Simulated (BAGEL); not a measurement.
# C3H5O (SMILES C=CC[O]) at UHF/3-21G (density fitting with qzvpp-jkfit)

What is the vertical electron affinity of C3H5O at UHF/3-21G (density fitting with qzvpp-jkfit)? 

The calculation is run with BAGEL 1.2.2.

## Step 1: The molecule

C3H5O: 9 atoms, total charge 0, spin state doublet. SMILES: `C=CC[O]`. The coordinates come from a PBE0-D4/def2-TZVP relaxation.

Bond lengths: C1–C2 1.324 Å, C2–C3 1.497 Å, C3–O4 1.356 Å, C1–H5 1.086 Å, C1–H6 1.084 Å, C2–H7 1.087 Å, C3–H8 1.104 Å, C3–H9 1.114 Å. Some angles: C1–C2–C3 123.3°, C2–C3–O4 115.4°, C1–C2–H7 121.0°, C3–C2–H7 115.6°, C2–C1–H5 121.3°, C2–C1–H6 121.8°, C2–C3–H8 111.9°, C2–C3–H9 109.4°, O4–C3–H8 112.1°, O4–C3–H9 103.0°.

## Step 2: A single-point energy at UHF/3-21G (density fitting with qzvpp-jkfit)

calc.json

```json
{ "bagel": [

{
  "title": "molecule",
  "basis": "3-21g",
  "df_basis": "qzvpp-jkfit",
  "angstrom": "true",
  "geometry": [
    { "atom": "C", "xyz": [      -0.283800,       1.272500,       0.504600 ] },
    { "atom": "C", "xyz": [       0.431100,       0.355500,      -0.127900 ] },
    { "atom": "C", "xyz": [      -0.005700,      -1.068000,      -0.279600 ] },
    { "atom": "O", "xyz": [       0.944100,      -1.999300,      -0.016000 ] },
    { "atom": "H", "xyz": [      -1.239800,       1.028700,       0.959000 ] },
    { "atom": "H", "xyz": [       0.055200,       2.297700,       0.595500 ] },
    { "atom": "H", "xyz": [       1.394000,       0.600900,      -0.568500 ] },
    { "atom": "H", "xyz": [      -0.945900,      -1.269900,       0.262200 ] },
    { "atom": "H", "xyz": [      -0.260800,      -1.264300,      -1.346300 ] }
  ]
},

{ "title": "uhf", "nopen": 1 },

{ "title": "print", "file": "orbitals.molden", "orbitals": "true" }

]}
```

Command:

```sh
$ BAGEL_NUM_THREADS=1 BAGEL calc.json > calc.out
```

The program printed:

```text
* using 1 threads per process

  ===============================================================
  ===============================================================

  *** Geometry ***

  { "atom" : "C", "xyz" : [     -0.536304,      2.404676,      0.953556 ] },
  { "atom" : "C", "xyz" : [      0.814661,      0.671798,     -0.241696 ] },
  { "atom" : "C", "xyz" : [     -0.010771,     -2.018228,     -0.528367 ] },
  { "atom" : "O", "xyz" : [      1.784090,     -3.778129,     -0.030236 ] },
  { "atom" : "H", "xyz" : [     -2.342882,      1.943961,      1.812247 ] },
  { "atom" : "H", "xyz" : [      0.104313,      4.342024,      1.125332 ] },
  { "atom" : "H", "xyz" : [      2.634278,      1.135536,     -1.074309 ] },
  { "atom" : "H", "xyz" : [     -1.787492,     -2.399763,      0.495486 ] },
  { "atom" : "H", "xyz" : [     -0.492841,     -2.389181,     -2.544138 ] },

  Number of auxiliary basis functions:      392

  Since a DF basis is specified, we compute 2- and 3-index integrals:
    o Being stored without compression. Storage requirement is 0.007 GB

  Number of basis functions:       46
  Number of electrons      :       31

    * METHOD: MOLECULE                             0.12

  *** Open-shell HF ***

  === Nuclear Repulsion ===
   108.8213905697

      * DIIS with orbital gradients will be used.

  === UHF iteration (3-21g) ===
      0       -189.93876066          0.05686514           0.05
      1       -190.07992775          0.04943373           0.04
      2       -190.17733216          0.03063455           0.04
      3       -190.22866990          0.00562756           0.04
      4       -190.23712338          0.00173792           0.04
      5       -190.23779144          0.00081837           0.04
      6       -190.23795709          0.00046568           0.04
      7       -190.23803842          0.00031809           0.04
      8       -190.23810020          0.00023160           0.04
      9       -190.23814783          0.00018215           0.04
[... 47 lines of this table left out ...]
     57       -190.23889698          0.00000003           0.04
     58       -190.23889698          0.00000002           0.05
     59       -190.23889698          0.00000001           0.05
     60       -190.23889698          0.00000001           0.05
    * SCF iteration converged.

    * S^2 (UHF) is 0.8126

    * Permanent dipole moment:
           (    0.544965,    -0.562539,     0.224856) a.u.

    * METHOD: UHF                                  2.75

    * METHOD: PRINT                                0.01

  ===============================================================
```

Run time: 3 s. Hardware: 1 thread of Arm Neoverse V1, shared host.

## Step 3: The singlet anion, same level

input.json

```json
{ "bagel": [

{
  "title": "molecule",
  "basis": "3-21g",
  "df_basis": "qzvpp-jkfit",
  "angstrom": true,
  "geometry": [
    { "atom": "C", "xyz": [   -0.283800,    1.272500,    0.504600 ] },
    { "atom": "C", "xyz": [    0.431100,    0.355500,   -0.127900 ] },
    { "atom": "C", "xyz": [   -0.005700,   -1.068000,   -0.279600 ] },
    { "atom": "O", "xyz": [    0.944100,   -1.999300,   -0.016000 ] },
    { "atom": "H", "xyz": [   -1.239800,    1.028700,    0.959000 ] },
    { "atom": "H", "xyz": [    0.055200,    2.297700,    0.595500 ] },
    { "atom": "H", "xyz": [    1.394000,    0.600900,   -0.568500 ] },
    { "atom": "H", "xyz": [   -0.945900,   -1.269900,    0.262200 ] },
    { "atom": "H", "xyz": [   -0.260800,   -1.264300,   -1.346300 ] }
  ]
},
{
  "title": "hf",
  "charge": -1
},
{
  "title": "print",
  "file": "orbitals.molden",
  "orbitals": true
}

]}
```

Command:

```sh
$ BAGEL_NUM_THREADS=1 BAGEL input.json > input.out
```

The program printed:

```text
* using 1 threads per process

  ===============================================================
  ===============================================================

  *** Geometry ***

  { "atom" : "C", "xyz" : [     -0.536304,      2.404676,      0.953556 ] },
  { "atom" : "C", "xyz" : [      0.814661,      0.671798,     -0.241696 ] },
  { "atom" : "C", "xyz" : [     -0.010771,     -2.018228,     -0.528367 ] },
  { "atom" : "O", "xyz" : [      1.784090,     -3.778129,     -0.030236 ] },
  { "atom" : "H", "xyz" : [     -2.342882,      1.943961,      1.812247 ] },
  { "atom" : "H", "xyz" : [      0.104313,      4.342024,      1.125332 ] },
  { "atom" : "H", "xyz" : [      2.634278,      1.135536,     -1.074309 ] },
  { "atom" : "H", "xyz" : [     -1.787492,     -2.399763,      0.495486 ] },
  { "atom" : "H", "xyz" : [     -0.492841,     -2.389181,     -2.544138 ] },

  Number of auxiliary basis functions:      392

  Since a DF basis is specified, we compute 2- and 3-index integrals:
    o Being stored without compression. Storage requirement is 0.007 GB

  Number of basis functions:       46
  Number of electrons      :       31

    * METHOD: MOLECULE                             0.11

  *** RHF ***

  === Nuclear Repulsion ===
   108.8213905697

      * DIIS with orbital gradients will be used.

  === RHF iteration (3-21g) ===
      0       -189.97208139          0.03190428           0.02
      1       -190.11596803          0.01753070           0.02
      2       -190.17477884          0.00313191           0.02
      3       -190.17693261          0.00086153           0.02
      4       -190.17715123          0.00029265           0.02
      5       -190.17718789          0.00009359           0.02
      6       -190.17719089          0.00005000           0.02
      7       -190.17719170          0.00000729           0.02
      8       -190.17719172          0.00000302           0.02
      9       -190.17719172          0.00000102           0.02
     10       -190.17719172          0.00000032           0.02
     11       -190.17719172          0.00000011           0.02
     12       -190.17719172          0.00000004           0.02
     13       -190.17719172          0.00000001           0.02
     14       -190.17719172          0.00000001           0.02
    * SCF iteration converged.

    * Permanent dipole moment:
           (    0.728286,    -2.095047,     0.076998) a.u.

    * METHOD: HF                                   0.38

    * METHOD: PRINT                                0.01

  ===============================================================
```

Run time: 0.63 s. Hardware: 1 thread of Arm Neoverse V1, shared host.

## Step 4: What came out

Level: UHF/3-21G (density fitting with qzvpp-jkfit).

| quantity | value |
| --- | --- |
| doublet C3H5O: total energy | -190.23890 Eh |
| doublet C3H5O: dipole moment | 2.07 D |
| doublet C3H5O: ⟨S²⟩ | 0.813 |
| singlet anion: total energy | -190.17719 Eh |
| singlet anion: HOMO energy | -1.18 eV |
| singlet anion: LUMO energy | 10.09 eV |
| singlet anion: HOMO–LUMO gap (to an unbound level, set by the basis) | 11.27 eV |
| vertical electron affinity (to the singlet anion) | -1.679 eV |

What this shows: The anion lies 1.68 eV (162 kJ/mol) above the neutral: the electron isn't bound at this level, and such a value depends on the basis. Without diffuse functions anions come out too high. Hartree–Fock misses the correlation that binds many anions.
